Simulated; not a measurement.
# Relaxing a trial structure of C3HO+

The starting geometry of this gas-phase singlet was optimised with GFN2-xTB.

```yaml
atoms:
  - { symbol: C, position_ang: [-0.1628, 0.6877, 0.5343] }
  - { symbol: C, position_ang: [-0.4582, 0.2449, -0.6194] }
  - { symbol: C, position_ang: [-0.7669, -0.1535, -1.7961] }
  - { symbol: O, position_ang: [0.1289, 0.9837, 1.6445] }
  - { symbol: H, position_ang: [0.2243, 1.7909, 2.1990] }
```

Task: Predict what becomes of its bonds when it is optimised with PBE0-D4/def2-TZVP.

Result: It keeps its bonds.

The energy falls by 0.17 eV over 8 steps:

```tsv
step	E − E(last) (eV)
1	0.171
2	0.094
3	0.056
4	0.015
5	0.001
6	0.000
7	0.000
8	0.000
```

Final geometry (Å):

```yaml
atoms:
  - { symbol: C, position_ang: [-0.1495, 0.6425, 0.5735] }
  - { symbol: C, position_ang: [-0.4481, 0.2641, -0.5733] }
  - { symbol: C, position_ang: [-0.7703, -0.0931, -1.7967] }
  - { symbol: O, position_ang: [0.1583, 0.9044, 1.7199] }
  - { symbol: H, position_ang: [0.1749, 1.8359, 2.0388] }
```

Frequencies at the end are all real (lowest 108 cm⁻¹). Run with an electronic-structure code, 35 s on 2 threads of Intel(R) Xeon(R) Processor @ 2.50GHz (Skylake/Cascade Lake), with other jobs on the host.
